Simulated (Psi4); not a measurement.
# HSE06/def2-SVP run of C4H5N (3-butenenitrile)

What is the energy change on altering one bond length of C4H5N (3-butenenitrile) at HSE06/def2-SVP? Input form: a QCSchema input.

The results are computed with Psi4 1.11.

2 further runs of the same task are left out: 2 set aside as unsound or not needed.

## 1. The system as given

The species is C4H5N (10 atoms), meant as a singlet with charge 0. As SMILES, `C=CCC#N`. Geometry: relaxed at PBE0-D4/def2-TZVP. This is one conformer, not always the lowest.

Bond lengths: C1–C2 1.322 Å, C2–C3 1.502 Å, C3–C4 1.453 Å, C4–N5 1.149 Å, C1–H6 1.085 Å, C1–H7 1.083 Å, C2–H8 1.086 Å, C3–H9 1.096 Å, C3–H10 1.096 Å. Some angles: C1–C2–C3 125.6°, C2–C3–C4 113.9°, C3–C4–N5 179.2°, C1–C2–H8 120.3°, C3–C2–H8 114.1°, C2–C1–H6 121.8°, C2–C1–H7 120.8°, C2–C3–H9 110.1°, C2–C3–H10 110.1°, C4–C3–H9 108.3°.

## 2. Energy and gradient at HSE06/def2-SVP

File c4h5n.json:

```json
{
  "schema_name": "qcschema_input",
  "schema_version": 1,
  "molecule": {
    "schema_name": "qcschema_molecule",
    "schema_version": 2,
    "symbols": ["C", "C", "C", "C", "N", "H", "H", "H", "H", "H"],
    "geometry": [-2.13501258, -1.30069849, -1.37269706, -0.62644421, -1.39216124, 0.61737352, 1.35965795, 0.52666667, 1.27462027, 1.53370172, 2.60253082, -0.51419448, 1.65143166, 4.23090782, -1.94585099, -2.03882552, 0.23300323, -2.73046528, -3.52055977, -2.76939364, -1.70604475, -0.76155963, -2.95024043, 1.94736277, 0.99097238, 1.31713911, 3.15319701, 3.21631386, -0.38323646, 1.39612966],
    "molecular_charge": 0,
    "molecular_multiplicity": 1,
    "fix_symmetry": "c1"
  },
  "driver": "gradient",
  "model": {
    "method": "hse06",
    "basis": "def2-SVP"
  },
  "keywords": {
    "puream": true,
    "e_convergence": 1e-09,
    "d_convergence": 1e-08,
    "scf_type": "pk",
    "dft_radial_points": 99,
    "dft_spherical_points": 590,
    "scf_properties": ["MULLIKEN_CHARGES", "MAYER_INDICES", "DIPOLE"]
  }
}
```

Command:

```sh
$ psi4 --qcschema c4h5n.json -n 1 --memory 1600MB
```

stdout:

```text
[...]
  Running in c1 symmetry.
[...]
  Nuclear repulsion =  143.411191704418968
[...]
  Multiplicity = 1
[...]
  Nalpha       = 18
  Nbeta        = 18
[...]
    Number of basis functions: 95
[...]
   @RKS iter   1:  -209.44752971452283   -3.73784e-01   7.70631e-03 DIIS/ADIIS
[...]
   @RKS iter  12:  -209.74900880784338    6.44604e-11   3.54584e-09 DIIS
[...]
  @RKS Final Energy:  -209.74900880784338
   => Energetics <=
    Nuclear Repulsion Energy =            143.4111917044189681
    One-Electron Energy =                -565.3126760313419936
    Two-Electron Energy =                 235.5776821550148270
    DFT Exchange-Correlation Energy =     -23.4252066359351758
    Empirical Dispersion Energy =           0.0000000000000000
    VV10 Nonlocal Energy =                  0.0000000000000000
    Total Energy =                       -209.7490088078433814
[...]
 Multipole Moments:
 ------------------------------------------------------------------------------------
     Multipole            Electronic (a.u.)      Nuclear  (a.u.)        Total (a.u.)
 ------------------------------------------------------------------------------------
 L = 1.  Multiply by 2.5417464519 to convert [e a0] to [Debye]
 Dipole X            :          1.7790630           -1.8859155           -0.1068525
 Dipole Y            :          3.3789872           -4.4796269           -1.1006397
 Dipole Z            :         -1.0221164            1.9534815            0.9313651
 Magnitude           :                                                    1.4457753
[...]
  Mulliken Charges: (a.u.)
   Center  Symbol    Alpha    Beta     Spin     Total
       1     C     3.01308  3.01308  0.00000 -0.02616
       2     C     3.08887  3.08887  0.00000 -0.17773
       3     C     2.91998  2.91998  0.00000  0.16003
       4     C     3.13853  3.13853  0.00000 -0.27707
       5     N     3.50679  3.50679  0.00000 -0.01358
       6     H     0.46871  0.46871  0.00000  0.06258
       7     H     0.47285  0.47285  0.00000  0.05429
       8     H     0.47700  0.47700  0.00000  0.04599
       9     H     0.45710  0.45710  0.00000  0.08580
      10     H     0.45708  0.45708  0.00000  0.08584
[...]
  -Total Gradient:
     Atom            X                  Y                   Z
    ------   -----------------  -----------------  -----------------
       1        0.002985770109     0.000591551117     0.003300443874
       2       -0.005554900118    -0.002959523472    -0.004158925560
       3        0.002893608051     0.000391984857     0.003211379499
       4       -0.000004294571     0.011222933820    -0.010753263565
       5       -0.001024338530    -0.014585005653     0.012771148979
       6       -0.000261267458    -0.004834972269     0.004289453710
       7        0.004606099017     0.004758603468     0.001202043538
       8        0.000602491234     0.004990391517    -0.004076575984
       9        0.000574143390    -0.001860477477    -0.005037262025
      10       -0.004818693238     0.002278324252    -0.000744212007
[...]
```

It took 57 s on 1 thread of Intel Xeon Platinum 8488C (Sapphire Rapids), shared host; peak memory 0.89 GiB.

## 3. The distorted shape: a single-point energy at HSE06/def2-SVP

File c4h5n.json:

```json
{
 "schema_name": "qcschema_input",
 "schema_version": 1,
 "molecule": {
  "schema_name": "qcschema_molecule",
  "schema_version": 2,
  "symbols": ["C", "C", "C", "C", "N", "H", "H", "H", "H", "H"],
  "geometry": [-2.16387058, -1.76083546, -0.96534391, -0.65530222, -1.85229821, 1.02472667, 1.33079994, 0.0665297, 1.68197341, 1.50484372, 2.14239385, -0.10684134, 1.62257365, 3.77077085, -1.53849785, -2.03882552, 0.23300323, -2.73046528, -3.54941778, -3.22953061, -1.2986916, -0.79041764, -3.4103774, 2.35471591, 0.96211437, 0.85700214, 3.56055015, 3.18745586, -0.84337343, 1.8034828],
  "molecular_charge": 0,
  "molecular_multiplicity": 1,
  "fix_symmetry": "c1"
 },
 "driver": "energy",
 "model": {
  "method": "hse06",
  "basis": "def2-SVP"
 },
 "keywords": {
  "puream": true,
  "e_convergence": 1e-09,
  "d_convergence": 1e-08,
  "scf_type": "pk",
  "dft_radial_points": 99,
  "dft_spherical_points": 590
 }
}
```

Command:

```sh
$ psi4 --qcschema c4h5n.json -n 1 --memory 1600MB
```

stdout:

```text
[...]
  Running in c1 symmetry.
[...]
  Nuclear repulsion =  142.502457293648035
[...]
  Multiplicity = 1
[...]
  Nalpha       = 18
  Nbeta        = 18
[...]
    Number of basis functions: 95
[...]
   @RKS iter   1:  -209.39768979853733   -4.15145e-01   7.76641e-03 DIIS/ADIIS
[...]
   @RKS iter  12:  -209.71146596935733    7.13385e-12   3.10394e-09 DIIS
[...]
    Orbital Energies [Eh]
    ---------------------
    Doubly Occupied:
       1A    -14.374239     2A    -10.277998     3A    -10.260758
       4A    -10.253998     5A    -10.249978     6A     -0.912467
       7A     -0.829812     8A     -0.733275     9A     -0.585708
      10A     -0.515396    11A     -0.475833    12A     -0.466830
      13A     -0.424965    14A     -0.359628    15A     -0.345823
      16A     -0.334957    17A     -0.333088    18A     -0.281361
[...]
  @RKS Final Energy:  -209.71146596935733
   => Energetics <=
    Nuclear Repulsion Energy =            142.5024572936480354
    One-Electron Energy =                -563.5355723808388575
    Two-Electron Energy =                 234.6771961531951263
    DFT Exchange-Correlation Energy =     -23.3555470353616279
    Empirical Dispersion Energy =           0.0000000000000000
    VV10 Nonlocal Energy =                  0.0000000000000000
    Total Energy =                       -209.7114659693573344
[...]
 Multipole Moments:
 ------------------------------------------------------------------------------------
     Multipole            Electronic (a.u.)      Nuclear  (a.u.)        Total (a.u.)
 ------------------------------------------------------------------------------------
 L = 1.  Multiply by 2.5417464519 to convert [e a0] to [Debye]
 Dipole X            :          1.7760904           -1.8726748           -0.0965843
 Dipole Y            :          3.1518644           -4.2685055           -1.1166411
 Dipole Z            :         -0.8069201            1.7665785            0.9596585
 Magnitude           :                                                    1.4755204
[...]
```

The result, in JSON:

```text
{
 "driver": "energy",
 "model": {
  "method": "hse06",
  "basis": "def2-SVP"
 },
 "success": true,
 "return_result": -209.71146596935733,
 "properties": {
  "calcinfo_nbasis": 95,
  "calcinfo_nmo": 95,
  "calcinfo_nalpha": 18,
  "calcinfo_nbeta": 18,
  "calcinfo_natom": 10,
  "nuclear_repulsion_energy": 142.50245729364804,
  "return_energy": -209.71146596935733,
  "scf_one_electron_energy": -563.5355723808389,
  "scf_two_electron_energy": 234.67719615319513,
  "scf_xc_energy": -23.355547035361628,
  "scf_dipole_moment": [-0.09658434264097293, -1.1166411440557678, 0.9596584924717833],
  "scf_total_energy": -209.71146596935733,
  "scf_iterations": 12
 }
}
```

Run time: 49 s. Hardware: 1 thread of Intel Xeon Platinum 8488C (Sapphire Rapids), shared host; peak memory 0.9 GiB.

## 4. What came out

At HSE06/def2-SVP:

```
                                                         quantity          value
                                        first shape: total energy  -209.74901 Eh
                                       first shape: dipole moment         3.67 D
                                         first shape: HOMO energy       -7.63 eV
                                         first shape: LUMO energy       -0.34 eV
                                       first shape: HOMO–LUMO gap        7.29 eV
                            first shape: largest force on an atom     0.998 eV/Å
                                    distorted shape: total energy  -209.71147 Eh
                                   distorted shape: dipole moment         3.75 D
                                     distorted shape: HOMO energy       -7.66 eV
                                     distorted shape: LUMO energy       -0.32 eV
                                   distorted shape: HOMO–LUMO gap        7.33 eV
energy change with the C1–H6 bond stretched from 1.085 to 1.411 Å       1.022 eV
```

What this shows: With the C1–H6 bond stretched from 1.085 to 1.411 Å the energy rises by 1.02 eV (99 kJ/mol). The first shape isn't relaxed at this level, so the change isn't measured from a minimum. The largest force (first shape) is 1.00 eV/Å: the shape isn't a stationary point for this species at this level.
